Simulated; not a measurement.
Chalcopyrite CdSnP2 was calculated with r²SCAN-D4 (PAW).

Run with plane-wave cutoff 560 eV, 8×8×8 k mesh, Fermi–Dirac smearing 0.01 eV, scalar-relativistic PAW data made under PBE.

Computed points:

```csv
V (Å³/atom),E − E_lowest (meV/atom),P (GPa)
24.233,9.00,2.983
24.738,2.14,1.400
25.243,0.00,-0.016
25.748,2.08,-1.283
26.253,7.94,-2.415
```

Question: Estimate the bulk modulus from the pressures at 24.738 and 25.748 Å³/atom, and compare it with a fit to all energies.

Answer: B = −V dP/dV. Between V = 24.738 and 25.748 Å³/atom, dP/dV = (-1.283 − (1.400))/(25.748 − 24.738) = -2.66 GPa per Å³/atom; at the midpoint 25.243 Å³/atom this gives B ≈ 67.1 GPa. The third-order Birch–Murnaghan fit gives V0 = 25.237 Å³/atom, B0 = 67.0 GPa, B′ = 4.6, which lies within 1 % of that estimate.

Shape and atoms are relaxed at each volume.

Note: the relaxation could not lower the start's symmetry, so the cell can be a saddle point above a distorted one; the bulk modulus comes from volumes at which shape and atoms were relaxed.

Spin–orbit coupling is not included.

Computed values are for the static lattice.
